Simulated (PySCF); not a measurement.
Isomers of C5H10O, mass 86.073 u with the commonest isotopes. Theory: PBE0-D3(BJ)/def2-SVP geometry optimisation, gas phase in PySCF 2.14.0. One conformer each, none proved a minimum here; rigid rotors.

Problem. Order these by out-of-plane moment Σ m c² = (Ia + Ib − Ic)/2, smallest first.
A. `[CH3:1][CH2:2]/[CH:3]=[CH:4]/[O:5][CH3:6]` with C1–C2–C3–C4 -118°, C3–C4–O5–C6 -1°
B. `[CH3:1][CH2:2][C:3](=[O:4])[CH2:5][CH3:6]` with C1–C2–C3–O4 10°, C2–C3–C5–C6 -169° (3-pentanone)
C. `[CH3:1][CH:2]([CH3:3])[CH2:4][CH:5]=[O:6]` with C1–C2–C4–C5 -166°, C2–C4–C5–O6 4° (3-methylbutanal)
D. `[CH2:1]=[C:2]([CH2:3][CH3:4])[CH2:5][OH:6]` with C1–C2–C3–C4 98°, C1–C2–C5–O6 -12°, C2–C5–O6–H -58°
E. `CC(C)(C)C=O`

Solution. B (6.69 u·Å²), A (14.21 u·Å²), C (18.85 u·Å²), D (20.45 u·Å²), E (55.33 u·Å²).

Problem. Order these by rotational constant B, largest first.
A. `CC(C)(C)C=O`
B. `[CH3:1][CH2:2]/[CH:3]=[CH:4]/[O:5][CH3:6]` with C1–C2–C3–C4 -118°, C3–C4–O5–C6 -1°
C. `[CH3:1][CH2:2][C:3](=[O:4])[CH2:5][CH3:6]` with C1–C2–C3–O4 10°, C2–C3–C5–C6 -169°
D. `[CH3:1][CH:2]([CH3:3])[CH2:4][CH:5]=[O:6]` with C1–C2–C4–C5 -166°, C2–C4–C5–O6 4°
E. `[CH2:1]=[C:2]([CH2:3][CH3:4])[CH2:5][OH:6]` with C1–C2–C3–C4 98°, C1–C2–C5–O6 -12°, C2–C5–O6–H -58°

Solution. A (2786 MHz), D (2270 MHz), E (2222 MHz), C (1965 MHz), B (1533 MHz).

Problem. Order these by rotational constant A, smallest first.
A. `[CH3:1][CH2:2]/[CH:3]=[CH:4]/[O:5][CH3:6]` with C1–C2–C3–C4 -118°, C3–C4–O5–C6 -1°
B. `[CH2:1]=[C:2]([CH2:3][CH3:4])[CH2:5][OH:6]` with C1–C2–C3–C4 98°, C1–C2–C5–O6 -12°, C2–C5–O6–H -58°
C. `[CH3:1][CH:2]([CH3:3])[CH2:4][CH:5]=[O:6]` with C1–C2–C4–C5 -166°, C2–C4–C5–O6 4° (3-methylbutanal)
D. `[CH3:1][CH2:2][C:3](=[O:4])[CH2:5][CH3:6]` with C1–C2–C3–O4 10°, C2–C3–C5–C6 -169° (3-pentanone)
E. `CC(C)(C)C=O`

Solution. E (4464 MHz), B (5844 MHz), C (6258 MHz), D (8928 MHz), A (10153 MHz).

```tsv
SMILES	point group	Ia (u·Å²)	Ib (u·Å²)	Ic (u·Å²)	κ	μa (D)	μb (D)	μc (D)
CC(C)(C)C=O	Cs	113.21	181.37	183.92	-0.96	2.51	0.69	0.00
CC(C)CC=O	C1	80.75	222.62	265.67	-0.83	1.29	1.66	1.17
C=C(CC)CO	C1	86.48	227.45	273.02	-0.81	1.54	0.30	0.69
CCC(=O)CC	C2	56.61	257.13	300.36	-0.92	0.00	2.59	0.00
CC/C=C/OC	C1	49.78	329.65	351.01	-0.98	0.01	0.94	0.32
```

Time and hardware: 5 timed runs behind this (PBE0-D3(BJ)/def2-SVP geometry optimisation; inputs of 16 atoms) needed 17 to 81 s of wall time each (median 37 s), on one thread of various Arm Neoverse and Intel Xeon processors (where recorded). Some hosts were shared, so the times are rough.
